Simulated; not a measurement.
An input meant for BH₂F (charge 0, singlet; atoms displaced at random, 0.15 Å in each coordinate).

```yaml
crystal:
  periodic: [false, false, false]
  atoms:
    - {symbol: B, position_ang: [-0.042226, 0.079964, -0.015711]}
    - {symbol: H, position_ang: [1.050969, -0.167944, -0.035454]}
    - {symbol: H, position_ang: [-0.555061, 1.092032, -0.195056]}
    - {symbol: F, position_ang: [-0.788175, -1.034212, -0.069531]}
basis:
  gaussian: {orbitals: def2-TZVP}
hamiltonian: {xc: {name: wB97X-D}, dispersion: d3bj}
scf: {omitted_lower_state_checks: [starts]}
output: {forces: true}
```

```sh
$ dft run in.yaml --threads 4 --pin off --events-out ev --progress --plain --max-ram 3916MiB
```

It prints (some lines left out):

```
Error: YAML parse error: error: line 10 column 19: hamiltonian.xc: no functional is named "wB97X-D"; the names, which are not case-sensitive, are SVWN5, SPW92, PBE, PBE0, PBEsol, revPBE, revPBE0, RPBE, rPW86-PBE, HSE06, wPBEh, LC-wPBE, HISS, HF, BLYP, B3LYP, B3LYP5, BHLYP, CAM-B3LYP, r2SCAN, r2SCANh, r2SCAN0, r2SCAN50, B97, wB97, wB97X, wB97X-V, B97M-V, wB97M-V, B2PLYP, B2GP-PLYP, PBE0-DH, PBE-QIDH
 8 | basis:
 9 |   gaussian: {orbitals: def2-TZVP}
10 | hamiltonian: {xc: {name: wB97X-D}, dispersion: d3bj}
11 | scf: {omitted_lower_state_checks: [starts]}
12 | output: {forces: true}
```

In this input the method's name isn't one that the program takes here. The program refused the input.

Time and hardware: the calculation behind this (4 atoms in its input) lasted 0.05 s of wall time on 4 threads of Arm Neoverse V1. The host was shared, so the time is rough. The program was a development build.
